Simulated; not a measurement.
Results of r²SCAN+rVV10 (plane waves, PAW) for wurtzite MgTe.

Settings: plane-wave cutoff 560 eV, 12×12×6 k mesh (along the axes of the cell as run), Fermi–Dirac smearing 0.01 eV, scalar-relativistic PAW data made under PBE.

Shape and atoms are relaxed at each volume.

The direct gap at Γ against volume; x = 100 ln(V/33.410 Å³). One gap is withheld.

| V (Å³/atom) | x | gap (eV) |
|---|---|---|
| 32.073 | -4.08 | 3.364 |
| 32.742 | -2.02 | 3.260 |
| 33.410 | 0.00 | 3.159 |
| 34.078 | 1.98 | 3.062 |
| 34.746 | 3.92 | ? |

### Question
Fit a straight line to the rows shown, give the volume deformation potential and predict the withheld gap.

### Answer
Means of the 4 rows: x̄ = -1.030, ȳ = 3.2112 eV. Σ(x − x̄)(y − ȳ) = -1.0172 and Σ(x − x̄)² = 20.404, so the slope is -0.0499 eV per unit of x, and dE_g/d ln V = -5.0 eV. At x = 3.92: 3.2112 + (-0.0499) × (3.92 − (-1.030)) = 2.964 eV. The run gives 2.969 eV, 0.005 eV above the line.

Spin–orbit coupling is not included; with these elements it can move the gap by several tenths of an eV or more.

Note: the bulk modulus comes from volumes at which shape and atoms were relaxed.
